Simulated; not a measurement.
## H₂Si–AsH, triplet: vertical spin and charge gaps

Geometry (PBE0/def2-TZVP stationary point for this spin, not checked as a minimum):

```xyz
5

Si    0.0000   -0.1182    1.6755
As    0.0000    0.0488   -0.6764
H    -1.2039    0.5635    2.2397
H     1.2039    0.5635    2.2397
H     0.0000   -1.4623   -0.8901
```

Basis cc-pVDZ. Correlated methods freeze the noble-gas cores and the filled d shells of p-block atoms. R marks a restricted (for open shells ROHF) determinant, U an unrestricted one. Active spaces: valence = (12e, 11o) chosen from the atoms' valence shells. No spin–orbit coupling is included, and no scalar relativity.

Gaps are energies of the second state less the first, at fixed atoms, for a selection of the levels run; each method lands on the state that its own search finds for that charge and spin.

Unrestricted rows (U, and Kohn–Sham where it breaks symmetry) aren't spin-pure: their determinants' ⟨S²⟩ exceeds S(S+1) by up to 0.35, so they mix in states of higher spin. For open shells CISD is restricted-active-space CI with the open shells as a complete middle space. A value is left out where its run failed or describes another state than the reference as far as symmetry and spin tell, or, spin-broken singlets apart, can't be checked.

Removing an electron, to the doublet: 7.922 eV at UCCSDT(Q).

```json
{"level": "UHF", "gap (eV)": "7.833", "error (meV)": "-89", "⟨S²⟩ where 0.1 over S(S+1) (first / second)": "– / 1.10"}
{"level": "UMP2", "gap (eV)": "8.129", "error (meV)": "207", "⟨S²⟩ where 0.1 over S(S+1) (first / second)": "– / 1.10"}
{"level": "CISD", "gap (eV)": "7.991", "error (meV)": "69", "⟨S²⟩ where 0.1 over S(S+1) (first / second)": "– / –"}
{"level": "UCCSD", "gap (eV)": "7.982", "error (meV)": "60", "⟨S²⟩ where 0.1 over S(S+1) (first / second)": "– / 1.10"}
{"level": "UCCSD(T)", "gap (eV)": "7.950", "error (meV)": "28", "⟨S²⟩ where 0.1 over S(S+1) (first / second)": "– / 1.10"}
{"level": "BCCD(T)", "gap (eV)": "7.940", "error (meV)": "18", "⟨S²⟩ where 0.1 over S(S+1) (first / second)": "– / –"}
{"level": "UCCSDT", "gap (eV)": "7.928", "error (meV)": "6", "⟨S²⟩ where 0.1 over S(S+1) (first / second)": "– / 1.10"}
{"level": "PBE", "gap (eV)": "8.090", "error (meV)": "168", "⟨S²⟩ where 0.1 over S(S+1) (first / second)": "– / –"}
{"level": "r2SCAN", "gap (eV)": "8.316", "error (meV)": "394", "⟨S²⟩ where 0.1 over S(S+1) (first / second)": "– / –"}
{"level": "PBE0", "gap (eV)": "8.251", "error (meV)": "329", "⟨S²⟩ where 0.1 over S(S+1) (first / second)": "– / –"}
{"level": "B3LYP", "gap (eV)": "8.151", "error (meV)": "229", "⟨S²⟩ where 0.1 over S(S+1) (first / second)": "– / –"}
{"level": "CAM-B3LYP", "gap (eV)": "8.240", "error (meV)": "318", "⟨S²⟩ where 0.1 over S(S+1) (first / second)": "– / –"}
{"level": "wB97M-V", "gap (eV)": "8.071", "error (meV)": "149", "⟨S²⟩ where 0.1 over S(S+1) (first / second)": "– / –"}
{"level": "B2PLYP", "gap (eV)": "8.045", "error (meV)": "123", "⟨S²⟩ where 0.1 over S(S+1) (first / second)": "– / –"}
{"level": "RPA-PBE", "gap (eV)": "8.031", "error (meV)": "109", "⟨S²⟩ where 0.1 over S(S+1) (first / second)": "– / –"}
```

Quintet less triplet: 5.901 eV at UCCSDT(Q).

| level | gap (eV) | error (meV) |
| --- | --- | --- |
| UMP2 | 5.907 | 6 |
| CISD | 5.842 | -59 |
| UCCSD | 5.894 | -7 |
| UCCSD(T) | 5.905 | 4 |
| CASSCF (valence space) | 5.923 | 22 |
| r2SCAN | 5.847 | -54 |
| PBE0 | 5.859 | -42 |
| B3LYP | 6.016 | 115 |
| B2PLYP | 6.045 | 144 |
| RPA-PBE | 5.954 | 53 |

Removing an electron, to the quartet: 9.625 eV at UCCSDT(Q).

| level | gap (eV) | error (meV) |
| --- | --- | --- |
| UHF | 8.882 | -743 |
| UMP2 | 9.585 | -40 |
| CISD | 9.480 | -145 |
| UCCSD | 9.599 | -26 |
| UCCSD(T) | 9.625 | 0 |
| BCCD(T) | 9.631 | 6 |
| UCCSDT | 9.623 | -2 |
| CASSCF (valence space) | 8.859 | -766 |
| NEVPT2 (valence space) | 9.484 | -141 |
| PBE | 9.880 | 255 |
| r2SCAN | 9.952 | 327 |
| PBE0 | 9.930 | 305 |
| B3LYP | 9.998 | 373 |
| wB97M-V | 9.894 | 269 |
| B2PLYP | 9.837 | 212 |
| RPA-PBE | 9.796 | 171 |

In so small a basis the reference is far from its limit while semilocal and hybrid functionals are nearer theirs (RPA and double hybrids share part of the reference's basis error), so the functionals' errors here hold much of the reference's basis and frozen-core error, which can add to them or hide them.

Full CI isn't at hand for all of this; UCCSDT(Q) serves as the reference, and is uncertain by the last step of the cluster series or more. The frozen core follows each run's orbitals, which can shift R against U totals by a few meV for light atoms and by up to 0.1 eV past Ca.

Cost: 115 timed runs behind this (inputs of 5 atoms) took 0.84 to 61 s of wall time each (median 5.5 s), on one thread of Arm Neoverse V2. For example: B3LYP/cc-pVDZ (7 runs), 2.3 to 9.5 s each; PBE0/cc-pVDZ (8 runs), 2.3 to 11 s each; BCCD(T)/cc-pVDZ (7 runs), 2.5 to 13 s each; CCSD(T)/cc-pVDZ (13 runs), 3 to 26 s each; r2SCAN/cc-pVDZ (7 runs), 4.1 to 23 s each; CCSDT(Q)/cc-pVDZ (14 runs), 18 to 61 s each. Launch command: `dft run in.yaml --threads 1 --pin off --events-out ev --progress --plain --max-ram 2393MiB`. Each time covers all that its run computed. The hosts were shared with other jobs. The program was a development build.
